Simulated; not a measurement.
Input file:

```yaml
crystal:
  periodic: [false, false, false]
  atoms:
    - {symbol: O, position_ang: [0.000000, 0.000000, 0.000000]}
    - {symbol: O, position_ang: [0.000000, 0.000000, 4.105000]}
basis:
  gaussian: {orbitals: 6-31G, occupation: {up: {"Ag": 3, "B1u": 2, "B2g": 1, "B2u": 1, "B3g": 1, "B3u": 1}, down: {"Ag": 3, "B1u": 2, "B2g": 1, "B3u": 1}}}
magnetization: {spin_polarized: false, initial_magnetization: 2}
correlation: {method: fci, electrons: outside_noble_gas}
```

```sh
$ dft run in.yaml --threads 1 --pin off --events-out ev --progress --plain --max-ram 2393MiB
```

The program prints:

```
236 factors; integrals over basis functions are off by at most 2.9e-8 eV
mean field evaluation 1: about -4059.2282 eV, gradient 1.0e1 eV
mean field evaluation 2: about -4059.7443 eV, gradient 3.4e-1 eV
mean field evaluation 4: about -4059.7463 eV, gradient 6.1e-4 eV
mean field evaluation 8: about -4059.7463 eV, gradient 2.5e-6 eV
mean field -4059.74625354 eV, -149.1929230227 hartree, gradient 2.7e-6 eV, S^2 2.000000; 0 other end points of the search recorded, 0 dependent functions left out
mean field evaluation 16: about -4059.7798 eV, gradient 3.2e-2 eV
mean field evaluation 32: about -4068.5711 eV, gradient 1.1e-1 eV
mean field evaluation 64: about -4068.5743 eV, gradient 7.4e-3 eV
mean field evaluation 96: about -4068.5742 eV, gradient 1.2e-1 eV
mean field evaluation 128: about -4068.5742 eV, gradient 1.9e-3 eV
unrestricted determinant -4068.57427008 eV, -149.5173466467 hartree, S^2 3.0035
2 core orbitals not correlated: weight in the atoms' cores, before any rotation towards them, 1.000 or more for the frozen orbitals, at most 0.000 for the correlated occupied ones
reference -4059.74625354 eV, -149.1929230227 hartree; 7, 5 occupied and 9, 11 virtual orbitals, 236 factors
state -4072.92223172 eV, -149.6771312899 hartree
Total energy: -4072.92223172 eV, -149.6771312899 hartree
```

Natural occupations: 1.9892 1.9892 1.3278 1.3278 1.3271 1.3271 1.3200 1.3138 0.0099 0.0099 0.0099 0.0099 0.0099 0.0096 0.0096 0.0095.

Ran on 1 thread of Arm Neoverse V1, shared host: 95 s wall, 0.99 GiB peak host memory.
